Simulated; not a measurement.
Elastic constant C44 (GPa) of 20 transition metals, computed with PBE (plane waves, PAW) and with PBEsol (PAW). The set holds measured phases with no doubt noted on the run or the magnetic state but for the caveats below. 6 more of the class have both values but aren't in it, for one of these reasons: built or high-temperature cells, doubts on the run or the magnetic state, unlike cells, values of zero, layered or molecular crystals. Solids without a value at one level (not run, failed, or a magnetic order lost), or held back for tests, aren't counted.

All rows, in order of the shift (worked out from unrounded values):

| solid | PBE | PBEsol | shift (%) |
|---|---|---|---|
| hcp Zr | 26.6 | 22.2 | -16.6 |
| hcp Ti | 44.3 | 43.0 | -2.9 |
| hcp Hf | 53.8 | 52.4 | -2.6 |
| hcp Y | 25.4 | 26.4 | +4.2 |
| hcp Re | 161 | 174 | +7.9 |
| hcp Os | 258 | 278 | +7.9 |
| hcp Sc | 29.6 | 32.2 | +8.6 |
| hcp Tc | 137 | 149 | +8.8 |
| hcp Ru | 188 | 207 | +10.6 |
| fcc Ir | 256 | 283 | +10.7 |
| double-hcp La | 14.8 | 16.5 | +11.4 |
| hcp Co | 98.3 | 111 | +13.4 |
| fcc Rh | 185 | 211 | +14.3 |
| fcc Ni | 133 | 154 | +16.0 |
| fcc Cu | 80.6 | 95.9 | +19.0 |
| fcc Pd | 60.7 | 74.3 | +22 |
| fcc Pt | 61.7 | 76.3 | +24 |
| bcc Fe | 106 | 134 | +26 |
| fcc Au | 30.3 | 39.6 | +31 |
| fcc Ag | 42.2 | 55.8 | +32 |

The shift from PBE to PBEsol has a median of +11.1 %, and eight in ten lie between -2.6 % and +27 %; PBEsol is the larger in 17 of 20. Each level is at its own cell, so the shift holds the change of volume too.

The program's runs of these crystals have no spin polarisation, but for bcc Fe, hcp Co, fcc Ni.

Density-functional runs with spin start from parallel moments for bcc Fe, parallel moments for hcp Co, parallel moments for fcc Ni.

Spin–orbit coupling is left out, also for the solids with elements from indium on (fcc Pt, hcp Os, double-hcp La, fcc Ir, hcp Re, hcp Hf, fcc Au); its size isn't shown.

Each level is taken at its own relaxed cell. The program's density-functional and Hartree–Fock values are scalar-relativistic unless marked +SOC, with PAW data made under PBE.
